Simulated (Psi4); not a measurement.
**C2H4B− (SMILES [BH3-]C#C) at B3LYP/def2-TZVP (sweep point 3)**

What is the vertical electron affinity of C2H4B− at B3LYP/def2-TZVP (sweep point 3)? 

The calculation is run with Psi4 1.11.

## 1. Starting point

The species is C2H4B− (7 atoms), meant as a singlet with charge -1. As SMILES, `[BH3-]C#C`. Geometry: relaxed at GFN2-xTB.

Bond lengths: B1–C2 1.574 Å, C2–C3 1.205 Å, B1–H4 1.231 Å, B1–H5 1.231 Å, B1–H6 1.231 Å, C3–H7 1.061 Å. Angles: B1–C2–C3 179.6°, C2–B1–H4 109.5°, C2–B1–H5 109.5°, C2–B1–H6 109.4°, C2–C3–H7 179.9°, H4–B1–H5 109.4°, H4–B1–H6 109.5°, H5–B1–H6 109.5°.

## 2. The energy at B3LYP/def2-TZVP (sweep point 3)

Contents of job.inp:

```
memory 1.6 GB

molecule molecule1 {
  -1 1
  B     -0.762590     0.586710    -0.252460
  C      0.441630    -0.346170     0.145280
  C      1.367110    -1.053930     0.452870
  H     -1.743190    -0.103170    -0.531940
  H     -0.449000     1.267510    -1.228590
  H     -1.037060     1.326040     0.692310
  H      2.183100    -1.676990     0.722530
  units angstrom
  symmetry c1
}

set {
  basis                def2-TZVP
  reference            rks
  puream               true
  scf_type             pk
  dft_radial_points    99
  dft_spherical_points 590
}

e_tot, wfn = energy('b3lyp', return_wfn=True)
```

The run is started by

```
$ psi4 -i job.inp -o job.out -n 1
```

job.out:

```text
[...]
  Running in c1 symmetry.
[...]
  Nuclear repulsion =   51.234109945090509
[...]
  Multiplicity = 1
[...]
  Nalpha       = 11
  Nbeta        = 11
[...]
    Number of basis functions: 117
[...]
   @RKS iter   1:  -103.00671780725722   -4.55367e-01   7.45658e-03 DIIS/ADIIS
[...]
   @RKS iter   8:  -103.48594512706508   -7.06837e-08   7.13127e-07 DIIS
[...]
    Orbital Energies [Eh]
    ---------------------
    Doubly Occupied:
       1A     -9.959019     2A     -9.951509     3A     -6.470395
       4A     -0.540755     5A     -0.359709     6A     -0.300457
       7A     -0.146372     8A     -0.123657     9A     -0.123579
      10A     -0.057606    11A     -0.057597
[...]
  @RKS Final Energy:  -103.48594512706508
   => Energetics <=
    Nuclear Repulsion Energy =             51.2341099450905091
    One-Electron Energy =                -243.6024424854498704
    Two-Electron Energy =                 102.2895175289409906
    DFT Exchange-Correlation Energy =     -13.4071301156467246
    Empirical Dispersion Energy =           0.0000000000000000
    VV10 Nonlocal Energy =                  0.0000000000000000
    Total Energy =                       -103.4859451270650794
[...]
 Multipole Moments:
 ------------------------------------------------------------------------------------
     Multipole            Electronic (a.u.)      Nuclear  (a.u.)        Total (a.u.)
 ------------------------------------------------------------------------------------
 L = 1.  Multiply by 2.5417464519 to convert [e a0] to [Debye]
 Dipole X            :          2.3974121           -1.1312279            1.2661842
 Dipole Y            :         -1.8594980            0.8850202           -0.9744778
 Dipole Z            :          0.7919723           -0.3733886            0.4185837
 Magnitude           :                                                    1.6516785
[...]
```

Wall time 19 s (1 thread of Intel Xeon Platinum 8375C at 2.90GHz (Ice Lake), shared host); peak memory 0.7 GiB.

## 3. Doublet [C2H4B]2−

Contents of c2h4b.inp:

```
memory 1600 MB

molecule {
  -2 2
  B     -0.762590     0.586710    -0.252460
  C      0.441630    -0.346170     0.145280
  C      1.367110    -1.053930     0.452870
  H     -1.743190    -0.103170    -0.531940
  H     -0.449000     1.267510    -1.228590
  H     -1.037060     1.326040     0.692310
  H      2.183100    -1.676990     0.722530
  symmetry c1
}

set {
  basis def2-TZVP
  reference uks
  puream true
  scf_type pk
  dft_radial_points 99
  dft_spherical_points 590
  maxiter 100
}

energy('b3lyp')
print_variables()
```

The run is started by

```
$ psi4 -i c2h4b.inp -o c2h4b.out -n 1
```

c2h4b.out:

```text
[...]
  Running in c1 symmetry.
[...]
  Nuclear repulsion =   51.234109945090509
[...]
  Multiplicity = 2
[...]
  Nalpha       = 12
  Nbeta        = 11
[...]
    Number of basis functions: 117
[...]
   @UKS iter   1:  -102.32325439195537    2.28097e-01   9.68838e-03 ADIIS/DIIS
[...]
   @UKS iter  15:  -103.22837285274679   -5.08064e-08   3.11026e-07 DIIS
[...]
   @S^2 Observed:                7.504639605E-01
[...]
    Orbital Energies [Eh]
    ---------------------
    Alpha Occupied:
       1A     -9.789820     2A     -9.775335     3A     -6.319025
       4A     -0.372443     5A     -0.189027     6A     -0.135508
       7A      0.007168     8A      0.030384     9A      0.030431
      10A      0.102280    11A      0.102321    12A      0.309666
    Alpha Virtual:
      13A      0.338326    14A      0.360990    15A      0.377463
      16A      0.377479    17A      0.395908    18A      0.396020
      19A      0.486281    20A      0.507183    21A      0.507421
      22A      0.567224    23A      0.579346    24A      0.579445
      25A      0.622591    26A      0.681536    27A      0.690444
[...]
  @UKS Final Energy:  -103.22837285274679
   => Energetics <=
    Nuclear Repulsion Energy =             51.2341099450905091
    One-Electron Energy =                -246.8960986592888389
    Two-Electron Energy =                 105.9584295007290251
    DFT Exchange-Correlation Energy =     -13.5248136392774754
    Empirical Dispersion Energy =           0.0000000000000000
    VV10 Nonlocal Energy =                  0.0000000000000000
    Total Energy =                       -103.2283728527467872
[...]
 Multipole Moments:
 ------------------------------------------------------------------------------------
     Multipole            Electronic (a.u.)      Nuclear  (a.u.)        Total (a.u.)
 ------------------------------------------------------------------------------------
 L = 1.  Multiply by 2.5417464519 to convert [e a0] to [Debye]
 Dipole X            :          1.0773385           -1.1312279           -0.0538894
 Dipole Y            :         -0.8728852            0.8850202            0.0121349
 Dipole Z            :          0.3515865           -0.3733886           -0.0218021
 Magnitude           :                                                    0.0593857
[...]
```

Wall time 47 s (1 thread of Intel Xeon Platinum 8375C at 2.90GHz (Ice Lake), shared host); peak memory 0.7 GiB.

## 4. Results

At B3LYP/def2-TZVP (sweep point 3):

| quantity | value |
| --- | --- |
| singlet C2H4B−: total energy | -103.48595 Eh |
| singlet C2H4B−: HOMO energy | -1.57 eV |
| singlet C2H4B−: LUMO energy | 5.72 eV |
| singlet C2H4B−: HOMO–LUMO gap (to an unbound level, set by the basis) | 7.29 eV |
| doublet [C2H4B]2−: total energy | -103.22837 Eh |
| doublet [C2H4B]2−: HOMO energy (highest over α and β) | 8.43 eV |
| doublet [C2H4B]2−: LUMO energy (lowest over α and β) | 9.21 eV |
| doublet [C2H4B]2−: ⟨S²⟩ | 0.750 |
| vertical electron affinity (to the doublet dianion) | -7.009 eV |

In words: The dianion lies 7.01 eV (676 kJ/mol) above the anion: the electron isn't bound at this level, and such a value depends on the basis. Without diffuse functions anions come out too high. The HOMO (doublet [C2H4B]2−) lies at positive energy, 8.43 eV; only total energies tell whether the electron is bound.
